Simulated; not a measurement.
## Structure relaxation of Zr2Sn

Theory: DFT PBE, scalar-relativistic, plane waves, PAW. Cutoff 420 eV, Γ-centred k mesh, Gaussian smearing, no spin polarisation in the final step.

The start puts Zr2Sn on the cuprite structure type (Pn-3m, No. 224), with Sn in place of O, Zr in place of Cu, at a guessed volume.

```
CELL_PARAMETERS angstrom
5.24999 0.00000 0.00000
0.00000 5.24999 0.00000
0.00000 0.00000 5.24999
ATOMIC_POSITIONS crystal
Zr 0.25000 0.25000 0.25000
Zr 0.25000 0.75000 0.75000
Zr 0.75000 0.75000 0.25000
Zr 0.75000 0.25000 0.75000
Sn 0.00000 0.00000 0.00000
Sn 0.50000 0.50000 0.50000
```

Steps on the 4×4×4 mesh (6 atoms). 9 of 9 steps are shown, and the free energy counts from the last. Trial steps that were taken back and renewals of the plane-wave basis can be among the rows.

```
step  ΔF (meV/atom) V (Å³/atom) P (GPa)
   1         1534.5        24.12    52.40
   2          651.0        27.82    26.77
   3          183.9        31.96    11.08
   4           29.8        35.70     2.90
   5           14.3        37.24     0.48
   6           13.9        37.59    -0.01
   7            0.6        37.59     0.50
   8            0.0        37.95     0.07
   9            0.0        37.95     0.07
```

A final relaxation ran on a 6×6×6 mesh. The relaxed crystal, Pn-3m (No. 224):

```cif
data_structure
_symmetry_space_group_name_H-M 'Pn-3m:1'
_symmetry_Int_Tables_number 224
_cell_length_a 6.1116
_cell_length_b 6.1116
_cell_length_c 6.1116
_cell_angle_alpha 90.000
_cell_angle_beta 90.000
_cell_angle_gamma 90.000
_cell_volume 228.27
loop_
_atom_site_label
_atom_site_type_symbol
_atom_site_symmetry_multiplicity
_atom_site_Wyckoff_symbol
_atom_site_fract_x
_atom_site_fract_y
_atom_site_fract_z
_atom_site_occupancy
Zr1 Zr 4 b 0.25000 0.25000 0.25000 1
Sn1 Sn 2 a 0.00000 0.00000 0.00000 1
```

```
Volume per atom          : 38.05 Å³
Density                  : 4.38 g/cm³
Energy over the elements : 1.66 eV/atom
Gap on the 6×6×6 mesh    : 0 eV (a metal)
```

Energies over the elements count from the elements' standard structures at the same level, with no empirical corrections.

The final run used a 6×6×6 mesh on its 6-atom cell and 0.10 eV smearing. The k mesh leaves about 4 meV/atom of noise in metals.

A later test with randomly moved atoms lowered the energy by 1979 meV/atom on a coarse mesh, so it isn't stable against such moves and is likely a saddle point held by symmetry.

Cost: 6 runs of about 15 core-minutes in all, on Intel Xeon 6975P-C (Granite Rapids) (shared hosts).